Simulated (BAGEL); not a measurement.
# C2HClFO+ (SMILES [O+]#CC(F)Cl): HF/STO-3G (density fitting with qzvpp-jkfit)

Aim: the energy change on altering one bond length of C2HClFO+ at HF/STO-3G (density fitting with qzvpp-jkfit), from 2 runs. 

The results are computed with BAGEL 1.2.2.

1 further run of the same task is left out (set aside as unsound or not needed). Runs told in other sessions of the task aren't counted.

## (1) Starting point

C2HClFO+ has 6 atoms, charge +1, and is taken as a singlet. As SMILES, `[O+]#CC(F)Cl`. The coordinates come from a GFN2-xTB relaxation.

Bond lengths: O1–C2 1.116 Å, C2–C3 1.434 Å, C3–F4 1.318 Å, C3–Cl5 1.862 Å, C3–H6 1.107 Å. Angles: O1–C2–C3 178.1°, C2–C3–F4 116.3°, C2–C3–Cl5 86.6°, F4–C3–Cl5 113.1°, C2–C3–H6 116.5°, F4–C3–H6 110.6°, Cl5–C3–H6 111.8°.

## (2) The energy at HF/STO-3G (density fitting with qzvpp-jkfit)

The input, hf.json:

```json
{ "bagel": [

{
  "title": "molecule",
  "basis": "sto-3g",
  "df_basis": "qzvpp-jkfit",
  "angstrom": true,
  "geometry": [
    { "atom": "O", "xyz": [       1.385050,      -0.720780,       1.330660 ] },
    { "atom": "C", "xyz": [       0.560810,      -0.402670,       0.648600 ] },
    { "atom": "C", "xyz": [      -0.474190,       0.045930,      -0.237080 ] },
    { "atom": "F", "xyz": [      -0.795630,      -0.771000,      -1.220490 ] },
    { "atom": "Cl", "xyz": [       0.707750,       1.386410,      -0.759620 ] },
    { "atom": "H", "xyz": [      -1.383790,       0.462100,       0.237930 ] }
  ]
},

{ "title": "hf", "charge": 1 },

{ "title": "print", "file": "orbitals.molden", "orbitals": true }

]}
```

Started as:

```
$ BAGEL_NUM_THREADS=1 BAGEL hf.json > hf.out
```

The log of the run:

```text
* using 1 threads per process

  ===============================================================
  ===============================================================

  *** Geometry ***

  { "atom" : "O", "xyz" : [      2.617365,     -1.362077,      2.514583 ] },
  { "atom" : "C", "xyz" : [      1.059777,     -0.760936,      1.225676 ] },
  { "atom" : "C", "xyz" : [     -0.896089,      0.086795,     -0.448016 ] },
  { "atom" : "F", "xyz" : [     -1.503523,     -1.456979,     -2.306392 ] },
  { "atom" : "Cl", "xyz" : [      1.337454,      2.619935,     -1.435474 ] },
  { "atom" : "H", "xyz" : [     -2.614984,      0.873242,      0.449623 ] },

  Number of auxiliary basis functions:      450

  Since a DF basis is specified, we compute 2- and 3-index integrals:
    o Being stored without compression. Storage requirement is 0.003 GB

  Number of basis functions:       30
  Number of electrons      :       47

    * METHOD: MOLECULE                             0.23

  *** RHF ***

  === Nuclear Repulsion ===
   209.5053795870

      * DIIS with orbital gradients will be used.

  === RHF iteration (sto-3g) ===
      0       -701.21109555          0.03521821           0.03
      1       -701.37546218          0.02903552           0.03
      2       -701.51482637          0.00338082           0.03
      3       -701.51799960          0.00098025           0.03
      4       -701.51856325          0.00026641           0.03
      5       -701.51861636          0.00006744           0.03
      6       -701.51861945          0.00002456           0.03
      7       -701.51861994          0.00000858           0.03
      8       -701.51861999          0.00000379           0.03
      9       -701.51862000          0.00000135           0.03
     10       -701.51862000          0.00000029           0.03
     11       -701.51862000          0.00000009           0.03
     12       -701.51862000          0.00000003           0.03
     13       -701.51862000          0.00000001           0.03
     14       -701.51862000          0.00000000           0.03
    * SCF iteration converged.

    * Permanent dipole moment:
           (    0.511478,     0.785465,    -1.281164) a.u.

    * METHOD: HF                                   0.55

    * METHOD: PRINT                                0.00

  ===============================================================
```

Wall time 0.95 s (1 thread of Arm Neoverse N1, shared host); peak memory 0.084 GiB.

## (3) The distorted shape, same level

The input, input.json:

```json
{ "bagel" : [

{
  "title" : "molecule",
  "basis" : "sto-3g",
  "df_basis" : "qzvpp-jkfit",
  "angstrom" : "true",
  "geometry" : [
    { "atom" : "O", "xyz" : [       2.213022,      -1.079648,       2.039180 ] },
    { "atom" : "C", "xyz" : [       1.388782,      -0.761538,       1.357120 ] },
    { "atom" : "C", "xyz" : [      -0.474190,       0.045930,      -0.237080 ] },
    { "atom" : "F", "xyz" : [      -0.795630,      -0.771000,      -1.220490 ] },
    { "atom" : "Cl", "xyz" : [       0.707750,       1.386410,      -0.759620 ] },
    { "atom" : "H", "xyz" : [      -1.383790,       0.462100,       0.237930 ] }
  ]
},

{ "title" : "hf", "charge" : 1 },

{ "title" : "print", "file" : "orbitals.molden", "orbitals" : "true" }

]}
```

Started as:

```
$ BAGEL_NUM_THREADS=1 BAGEL input.json > input.out
```

The log of the run:

```text
* using 1 threads per process

  ===============================================================
  ===============================================================

  *** Geometry ***

  { "atom" : "O", "xyz" : [      4.182005,     -2.040239,      3.853492 ] },
  { "atom" : "C", "xyz" : [      2.624418,     -1.439098,      2.564585 ] },
  { "atom" : "C", "xyz" : [     -0.896089,      0.086795,     -0.448016 ] },
  { "atom" : "F", "xyz" : [     -1.503523,     -1.456979,     -2.306392 ] },
  { "atom" : "Cl", "xyz" : [      1.337454,      2.619935,     -1.435474 ] },
  { "atom" : "H", "xyz" : [     -2.614984,      0.873242,      0.449623 ] },

  Number of auxiliary basis functions:      450

  Since a DF basis is specified, we compute 2- and 3-index integrals:
    o Being stored without compression. Storage requirement is 0.003 GB

  Number of basis functions:       30
  Number of electrons      :       47

    * METHOD: MOLECULE                             0.23

  *** RHF ***

  === Nuclear Repulsion ===
   181.1985800439

      * DIIS with orbital gradients will be used.

  === RHF iteration (sto-3g) ===
      0       -701.18710226          0.03193276           0.03
      1       -701.32826244          0.02693436           0.03
      2       -701.46175197          0.00264293           0.03
      3       -701.46466554          0.00149798           0.03
      4       -701.46584082          0.00049597           0.03
      5       -701.46607934          0.00016851           0.03
      6       -701.46611004          0.00003588           0.03
      7       -701.46611116          0.00001473           0.03
      8       -701.46611136          0.00000482           0.03
      9       -701.46611137          0.00000189           0.03
     10       -701.46611138          0.00000086           0.03
     11       -701.46611138          0.00000036           0.03
     12       -701.46611138          0.00000016           0.03
     13       -701.46611138          0.00000007           0.03
     14       -701.46611138          0.00000003           0.03
     15       -701.46611138          0.00000001           0.03
     16       -701.46611138          0.00000000           0.03
    * SCF iteration converged.

    * Permanent dipole moment:
           (    1.536929,     0.207399,    -0.066384) a.u.

    * METHOD: HF                                   0.59

    * METHOD: PRINT                                0.00

  ===============================================================
```

It took 0.99 s on 1 thread of Arm Neoverse N1, shared host; peak memory 0.084 GiB.

## (4) What came out

Level: HF/STO-3G (density fitting with qzvpp-jkfit).

| quantity | value |
| --- | --- |
| first shape: total energy | -701.51862 Eh |
| first shape: HOMO energy | -17.97 eV |
| first shape: LUMO energy | -3.31 eV |
| first shape: HOMO–LUMO gap | 14.66 eV |
| distorted shape: total energy | -701.46611 Eh |
| distorted shape: HOMO energy | -17.94 eV |
| distorted shape: LUMO energy | -6.17 eV |
| distorted shape: HOMO–LUMO gap | 11.76 eV |
| energy change with the C2–C3 bond stretched from 1.434 to 2.582 Å | 1.429 eV |

In words: With the C2–C3 bond stretched from 1.434 to 2.582 Å the energy rises by 1.43 eV (33 kcal/mol). The first shape isn't relaxed at this level, so the change isn't measured from a minimum. The minimal basis adds a large error of its own.
